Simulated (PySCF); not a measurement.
Ethyl vinyl ether, C4H8O.
Bonds: C1–C2 (double), C2–O3, O3–C4, C4–C5. Hydrogens: H6, H7 on C1; H8 on C2; H9, H10 on C4; H11, H12, H13 on C5.

The same species was optimised twice, with GFN2-xTB and with PBE0-D3(BJ)/def2-SVP (PySCF), and the same property calculations (PySCF, gas phase) were run on both structures.

| coordinate | GFN2-xTB | PBE0-D3(BJ)/def2-SVP | change |
| --- | --- | --- | --- |
| C1–H7 (Å) | 1.073 | 1.090 | +0.017 |
| C1–H6 (Å) | 1.075 | 1.091 | +0.016 |
| C1=C2 (Å) | 1.324 | 1.339 | +0.015 |
| C5–H11 (Å) | 1.086 | 1.100 | +0.014 |
| C5–H12 (Å) | 1.087 | 1.100 | +0.013 |
| C5–H13 (Å) | 1.087 | 1.100 | +0.013 |
| C2–H8 (Å) | 1.082 | 1.095 | +0.013 |
| C4–C5 (Å) | 1.520 | 1.508 | -0.012 |
| C2–O3 (Å) | 1.351 | 1.340 | -0.011 |
| C4–H9 (Å) | 1.099 | 1.107 | +0.008 |
| C4–H10 (Å) | 1.099 | 1.107 | +0.008 |
| O3–C4 (Å) | 1.415 | 1.409 | -0.006 |
| H9–C4–H10 (°) | 108.4 | 107.0 | -1.4 |
| H6–C1–H7 (°) | 116.6 | 117.7 | +1.1 |
| C2–C1–H7 (°) | 119.9 | 118.8 | -1.1 |
| O3–C2–H8 (°) | 109.4 | 110.3 | +0.9 |
| H11–C5–H12 (°) | 109.2 | 108.4 | -0.8 |
| H11–C5–H13 (°) | 109.2 | 108.5 | -0.7 |
| C4–C5–H12 (°) | 109.9 | 110.6 | +0.7 |
| C5–C4–H10 (°) | 110.4 | 111.1 | +0.7 |
| C1–C2–O3–C4 (°) | 0 | 0 | 0 |
| C2–O3–C4–C5 (°) | 180 | 180 | 0 |

Rotational constants: A = 16875, B = 2790, C = 2468 MHz (GFN2-xTB) against A = 16643, B = 2818, C = 2485 MHz (PBE0-D3(BJ)/def2-SVP). Point groups within 0.08 Å: Cs and Cs. Atoms that the bonding makes alike are paired by their places after alignment.

On the GFN2-xTB structure: HOMO (eV) -6.70 [PBE0/pcSseg-1]; LUMO (eV) 1.07 [PBE0/pcSseg-1]; dipole (D) 1.02 [PBE0/pcSseg-1]; GIAO shielding of C1 (ppm) 100.2 [PBE0/pcSseg-1]; GIAO shielding of C2 (ppm) 26.7 [PBE0/pcSseg-1]; GIAO shielding of O3 (ppm) 190.2 [PBE0/pcSseg-1]; GIAO shielding of C4 (ppm) 122.5 [PBE0/pcSseg-1]; GIAO shielding of C5 (ppm) 169.8 [PBE0/pcSseg-1].

Question: What do these properties become on the PBE0-D3(BJ)/def2-SVP structure?

Answer: 
| property | level | on GFN2-xTB | on PBE0-D3(BJ)/def2-SVP | change |
| --- | --- | --- | --- | --- |
| HOMO (eV) | PBE0/pcSseg-1 | -6.70 | -6.64 | +0.06 |
| LUMO (eV) | PBE0/pcSseg-1 | 1.07 | 1.02 | -0.05 |
| dipole (D) | PBE0/pcSseg-1 | 1.02 | 1.01 | -0.01 |
| energy, GFN2-xTB geometry as zero (kcal/mol) | PBE0/pcSseg-1 | 0.0 | -0.3 | -0.3 |
| GIAO shielding of C1 (ppm) | PBE0/pcSseg-1 | 100.2 | 97.5 | -2.7 |
| GIAO shielding of C2 (ppm) | PBE0/pcSseg-1 | 26.7 | 25.2 | -1.5 |
| GIAO shielding of O3 (ppm) | PBE0/pcSseg-1 | 190.2 | 187.7 | -2.5 |
| GIAO shielding of C4 (ppm) | PBE0/pcSseg-1 | 122.5 | 122.3 | -0.2 |
| GIAO shielding of C5 (ppm) | PBE0/pcSseg-1 | 169.8 | 168.2 | -1.6 |

The heavy atoms differ by 0.012 Å rms after alignment. Among all bonds C1–H6 and C1–H7 change most and about equally (+0.016 to +0.017 Å). Changes are differences of the printed values. Neither structure is proved a minimum here.

Conformer computed: `[CH2:1]=[CH:2][O:3][CH2:4][CH3:5]`: C1–C2–O3–C4 0°, C2–O3–C4–C5 180°.

Wall times with 13 atoms in the input: PBE0/pcSseg-1 NMR shielding (2 runs), 7.2 to 7.7 s each; PBE0-D3(BJ)/def2-SVP geometry optimisation, 23 s. They ran on one thread (processor not recorded). The times give a sense of scale, and aren't a controlled comparison.
